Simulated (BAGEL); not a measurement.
# PBE0/cc-pVDZ (density fitting with cc-pvqz-jkfit) run of C3HF3 (3,3,3-trifluoroprop-1-yne)

Aim: the energy change on altering one bond length of C3HF3 (3,3,3-trifluoroprop-1-yne) at PBE0/cc-pVDZ (density fitting with cc-pvqz-jkfit), from 2 runs. 

The results are computed with BAGEL 1.2.2.

6 further runs of the same task are left out: 6 that didn't finish. Runs told in other sessions of the task aren't counted.

## 1. Starting point

The species is C3HF3 (7 atoms), meant as a singlet with charge 0. As SMILES, `C#CC(F)(F)F`. Geometry: relaxed at PBE0-D4/def2-TZVP.

Bond lengths: C1–C2 1.195 Å, C2–C3 1.461 Å, C3–F4 1.335 Å, C3–F5 1.335 Å, C3–F6 1.335 Å, C1–H7 1.066 Å. Angles: C1–C2–C3 180.0°, C2–C3–F4 111.2°, C2–C3–F5 111.2°, C2–C3–F6 111.2°, F4–C3–F5 107.7°, F4–C3–F6 107.7°, F5–C3–F6 107.7°, C2–C1–H7 180.0°.

## 2. The energy at PBE0/cc-pVDZ (density fitting with cc-pvqz-jkfit)

Input file dft.json:

```json
{ "bagel": [

{
  "title": "molecule",
  "basis": "cc-pvdz.json",
  "df_basis": "cc-pvqz-jkfit",
  "angstrom": true,
  "geometry": [
    { "atom": "C", "xyz": [       1.240120,      -1.224310,       0.056870 ] },
    { "atom": "C", "xyz": [       0.389860,      -0.384860,       0.017830 ] },
    { "atom": "C", "xyz": [      -0.649470,       0.641190,      -0.029790 ] },
    { "atom": "F", "xyz": [      -1.829820,       0.117340,      -0.368360 ] },
    { "atom": "F", "xyz": [      -0.353670,       1.586810,      -0.924540 ] },
    { "atom": "F", "xyz": [      -0.794980,       1.236310,       1.156350 ] },
    { "atom": "H", "xyz": [       1.997970,      -1.972480,       0.091640 ] }
  ]
},

{ "title": "ks", "xc_func": "pbe0" },

{ "title": "print", "file": "orbitals.molden", "orbitals": true }

]}
```

The basis set cc-pVDZ is read from a file made from the Basis Set Exchange's data (not shown).

Run with:

```sh
$ BAGEL_NUM_THREADS=1 BAGEL dft.json > dft.out
```

The program printed:

```text
* using 1 threads per process

  ===============================================================
  ===============================================================

  *** Geometry ***

  { "atom" : "C", "xyz" : [      2.343487,     -2.313611,      0.107469 ] },
  { "atom" : "C", "xyz" : [      0.736729,     -0.727280,      0.033694 ] },
  { "atom" : "C", "xyz" : [     -1.227320,      1.211673,     -0.056295 ] },
  { "atom" : "F", "xyz" : [     -3.457859,      0.221740,     -0.696100 ] },
  { "atom" : "F", "xyz" : [     -0.668339,      2.998636,     -1.747127 ] },
  { "atom" : "F", "xyz" : [     -1.502294,      2.336287,      2.185185 ] },
  { "atom" : "H", "xyz" : [      3.775616,     -3.727447,      0.173175 ] },

  Number of auxiliary basis functions:      687

  Since a DF basis is specified, we compute 2- and 3-index integrals:
    o Being stored without compression. Storage requirement is 0.044 GB

  Number of basis functions:       89
  Number of electrons      :       46

    * METHOD: MOLECULE                             0.52

  *** Kohn-Sham DFT ***

    * Removing 12493 points whose weight is below 1.00e-10
    * Grid points: 91849

  === Nuclear Repulsion ===
   231.0214861745

       - DIIS with orbital gradients will be used.

  === KS iteration (pbe0 / cc-pvdz.json) ===
      0       -366.91453574          0.11588224           0.38
      1       -208.48842673          0.16034844           0.37
      2       -322.01144856          0.15087362           0.37
      3       -391.11656675          0.08887457           0.37
      4       -406.13621591          0.07650864           0.37
      5       -397.67384276          0.10943369           0.37
      6       -399.27215091          0.10057487           0.36
      7       -215.15811463          0.24513888           0.37
      8       -412.15026224          0.04590993           0.36
      9       -413.85750032          0.01486823           0.36
     10       -413.96531155          0.00376009           0.37
     11       -413.96655876          0.00292347           0.37
     12       -413.97313289          0.00081912           0.37
     13       -413.97349341          0.00018286           0.36
     14       -413.97351281          0.00004047           0.37
     15       -413.97351350          0.00002480           0.36
     16       -413.97351388          0.00000169           0.37
     17       -413.97351388          0.00000013           0.36
     18       -413.97351388          0.00000006           0.37
     19       -413.97351388          0.00000003           0.36
     20       -413.97351388          0.00000001           0.37
    * SCF iteration converged.

    * Permanent dipole moment:
           (   -0.612293,     0.604474,    -0.028083) a.u.

    * METHOD: KS                                   8.21

    * METHOD: PRINT                                0.02

  ===============================================================
```

Run time: 9 s. Hardware: 1 thread of Arm Neoverse V1, shared host; peak memory 0.41 GiB.

## 3. The distorted shape, same level

Input file calc.json:

```json
{ "bagel": [

{
  "title": "molecule",
  "basis": "cc-pvdz.json",
  "df_basis": "cc-pvqz-jkfit",
  "angstrom": true,
  "geometry": [
    { "atom": "C", "xyz": [       1.283771,      -1.402836,      -0.298953 ] },
    { "atom": "C", "xyz": [       0.433511,      -0.563386,      -0.337993 ] },
    { "atom": "C", "xyz": [      -0.605819,       0.462664,      -0.385613 ] },
    { "atom": "F", "xyz": [      -1.786169,      -0.061186,      -0.724183 ] },
    { "atom": "F", "xyz": [      -0.310019,       1.408284,      -1.280363 ] },
    { "atom": "F", "xyz": [      -0.794980,       1.236310,       1.156350 ] },
    { "atom": "H", "xyz": [       2.041621,      -2.151006,      -0.264183 ] }
  ]
},

{ "title": "ks", "xc_func": "pbe0" },

{ "title": "print", "file": "orbitals.molden", "orbitals": true }

]}
```

The basis set cc-pVDZ is read from a file made from the Basis Set Exchange's data (not shown).

Run with:

```sh
$ BAGEL_NUM_THREADS=1 BAGEL calc.json > calc.out
```

The program printed:

```text
* using 1 threads per process

  ===============================================================
  ===============================================================

  *** Geometry ***

  { "atom" : "C", "xyz" : [      2.425976,     -2.650976,     -0.564939 ] },
  { "atom" : "C", "xyz" : [      0.819217,     -1.064645,     -0.638714 ] },
  { "atom" : "C", "xyz" : [     -1.144832,      0.874308,     -0.728703 ] },
  { "atom" : "F", "xyz" : [     -3.375370,     -0.115625,     -1.368508 ] },
  { "atom" : "F", "xyz" : [     -0.585851,      2.661271,     -2.419535 ] },
  { "atom" : "F", "xyz" : [     -1.502294,      2.336287,      2.185185 ] },
  { "atom" : "H", "xyz" : [      3.858105,     -4.064812,     -0.499234 ] },

  Number of auxiliary basis functions:      687

  Since a DF basis is specified, we compute 2- and 3-index integrals:
    o Being stored without compression. Storage requirement is 0.044 GB

  Number of basis functions:       89
  Number of electrons      :       46

    * METHOD: MOLECULE                             0.52

  *** Kohn-Sham DFT ***

    * Removing 11964 points whose weight is below 1.00e-10
    * Grid points: 92378

  === Nuclear Repulsion ===
   218.4591567368

       - DIIS with orbital gradients will be used.

  === KS iteration (pbe0 / cc-pvdz.json) ===
      0       -368.88342604          0.10682630           0.40
      1       -212.61834362          0.15852962           0.38
      2       -323.89660738          0.14761712           0.38
      3       -393.14563955          0.08178421           0.38
      4       -408.41266552          0.06034349           0.38
      5       -409.04947479          0.06376678           0.39
      6       -404.16764817          0.09740920           0.39
      7       -335.73058290          0.18746792           0.38
      8       -395.89137130          0.10956999           0.39
      9       -412.81198129          0.03700046           0.39
     10       -413.04052624          0.03543924           0.38
     11       -413.76864020          0.01385287           0.38
     12       -413.90564082          0.00340721           0.39
     13       -413.91656191          0.00070268           0.38
     14       -413.91683691          0.00021492           0.39
     15       -413.91686194          0.00011618           0.38
     16       -413.91686999          0.00004753           0.38
     17       -413.91687100          0.00002609           0.38
     18       -413.91687132          0.00001065           0.37
     19       -413.91687139          0.00000195           0.37
     20       -413.91687140          0.00000046           0.38
     21       -413.91687140          0.00000017           0.38
     22       -413.91687140          0.00000009           0.38
     23       -413.91687140          0.00000003           0.38
     24       -413.91687140          0.00000001           0.37
     25       -413.91687140          0.00000002           0.38
     26       -413.91687140          0.00000000           0.37
    * SCF iteration converged.

    * Permanent dipole moment:
           (   -0.763436,     0.975552,     0.551166) a.u.

    * METHOD: KS                                  10.82

    * METHOD: PRINT                                0.02

  ===============================================================
```

It took 12 s on 1 thread of Arm Neoverse V1, shared host; peak memory 0.41 GiB.

## 4. What came out

At PBE0/cc-pVDZ (density fitting with cc-pvqz-jkfit):

| quantity | value |
| --- | --- |
| first shape: total energy | -413.97351 Eh |
| first shape: dipole moment | 2.19 D |
| first shape: HOMO energy | -9.13 eV |
| first shape: LUMO energy | 0.07 eV |
| first shape: HOMO–LUMO gap | 9.19 eV |
| distorted shape: total energy | -413.91687 Eh |
| distorted shape: dipole moment | 3.45 D |
| distorted shape: HOMO energy | -9.46 eV |
| distorted shape: LUMO energy | -1.87 eV |
| distorted shape: HOMO–LUMO gap | 7.59 eV |
| energy change with the C3–F6 bond stretched from 1.335 to 1.735 Å | 1.541 eV |

What this shows: With the C3–F6 bond stretched from 1.335 to 1.735 Å the energy rises by 1.54 eV (36 kcal/mol). The first shape isn't relaxed at this level, so the change isn't measured from a minimum.
